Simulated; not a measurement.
**AlHO (singlet): the correlation ladder at distance Al1–O2 = 1.962 Å, 6-31G**

How much of the correlation energy of AlHO (singlet) does each wave-function method recover here?

Method: 6-31G, core rule «outside noble gas», up to 6 orbitals frozen; program: unnamed code, Gaussian basis.

Plan: UHF; CCSD(T) on RHF; CCSD(T) on UHF; BCCD(T) on RHF; CISD; CCSDT(Q) on RHF; CCSDT(Q) on UHF; CISDTQ; CCSDTQ on RHF; CASSCF and MRCISD+Q, 2 electrons in 2 orbitals; CASSCF and NEVPT2, 2 electrons in 2 orbitals; CASSCF and MRCISD+Q, 10 electrons in 9 orbitals; CASSCF and MRCISD+Q(relaxed), 10 electrons in 9 orbitals; CASSCF and NEVPT2, 10 electrons in 9 orbitals; Full CI.

43 further runs of the same task are left out: 21 for a known fault of the program, 16 that didn't finish, 6 set aside as unsound or not needed.

**1. The geometry**

The geometry derives from a PBE0/def2-TZVP stationary point (not a proven minimum). One bond is set to the value named and the two fragments are kept rigid.

3 atoms, charge 0, spin multiplicity 1.

Atoms are counted from 1 here; the program's logs count them from 0.

Bond lengths: Al1–O2 1.962 Å, Al1–H3 1.568 Å. Angles: O2–Al1–H3 180.0°.

Geometry (Å):

```
Al    0.00000    0.00000    0.13122
O     0.00000    0.00000   -1.83078
H     0.00000    0.00000    1.69956
```

**2. UHF**

Contents of in.yaml:

```yaml
crystal:
  periodic: [false, false, false]
  atoms:
    - {symbol: Al, position_ang: [0.000000, 0.000000, 0.131222]}
    - {symbol: O, position_ang: [0.000000, 0.000000, -1.830778]}
    - {symbol: H, position_ang: [0.000000, 0.000000, 1.699557]}
basis:
  gaussian: {orbitals: 6-31G}
magnetization: {spin_polarized: true, initial_magnetization: 0}
hamiltonian: {xc: hf}
output: {orbitals: {seedname: orbitals}}
```

On the command line:

```sh
> dft run in.yaml --threads 1 --pin off --events-out ev --progress --plain --max-ram 2393MiB
```

Further steps of the session: CCSD(T) on RHF; CCSD(T) on UHF; BCCD(T) on RHF; CISD; CCSDT(Q) on RHF; CCSDT(Q) on UHF; CISDTQ; CCSDTQ on RHF; CASSCF and MRCISD+Q, 2 electrons in 2 orbitals; CASSCF and NEVPT2, 2 electrons in 2 orbitals; CASSCF and MRCISD+Q, 10 electrons in 9 orbitals; CASSCF and MRCISD+Q(relaxed), 10 electrons in 9 orbitals; CASSCF and NEVPT2, 10 electrons in 9 orbitals; Full CI.

**Question.** What will the summary of the whole plan be? Wanted: FCI below the RHF energy; RMP2 from FCI; UMP2 from FCI; RCCSD from FCI; RCCSD(T) from FCI; UCCSD(T) from FCI; RCCSDT(Q) from FCI; UCCSDT(Q) from FCI; NEVPT2 pair from FCI.

The runs gave:

```
                         quantity                                                        value
         FCI below the RHF energy                                                   -6.2262 eV
                    RMP2 from FCI                                                   +598.7 meV
                    UMP2 from FCI                                                  +2213.9 meV
                   RCCSD from FCI                                                   +515.2 meV
                RCCSD(T) from FCI                                                    +85.6 meV
                UCCSD(T) from FCI                                                   +271.8 meV
               RCCSDT(Q) from FCI                                                   -126.4 meV
               UCCSDT(Q) from FCI                                                   -186.8 meV
             NEVPT2 pair from FCI                                                   +899.3 meV
           MRCISD+Q pair from FCI                                                   +328.7 meV
          NEVPT2 valence from FCI                                                   +489.5 meV
levels within 1 kcal/mol (43 meV)  BCCD(T), RCCSDT, UCCSDT, RCCSDTQ, MRCISD+Q(relaxed) valence
                    T1 diagnostic                                                        0.082
   effectively unpaired electrons                                                         0.26
```

What this shows: RCCSD(T) lands +85.6 meV from the yardstick (1.4 % of the correlation energy). CCSD(T) misses by +85.6 meV on the restricted determinant and by +271.8 meV on the unrestricted one; the two need not hold the same state or core. RCCSDT(Q), UCCSDT(Q), RCCSDTQ fall below full CI: unrestricted runs freeze a spin-polarised core, another one than full CI's, and coupled cluster isn't variational. The occupations show some static correlation. Of the multireference levels listed MRCISD+Q(relaxed) valence comes nearest in total energy (+1.6 meV), which doesn't show that its space is the better one. These misses are within one basis, not against nature.

Time and hardware: 15 timed runs behind this (inputs of 3 atoms) took 0.42 s to 3 min of wall time each (median 3.4 s), on one thread of Arm Neoverse V1. Of these: BCCD(T)/6-31G, 0.42 s; CCSD(T)/6-31G (2 runs), 0.68 to 3.4 s each; CCSDT(Q)/6-31G (2 runs), 1 to 7.5 s each; CCSDTQ/6-31G, 11 s. The times give a sense of scale, and aren't a controlled comparison. The hosts were shared with other jobs. The program was a development build.
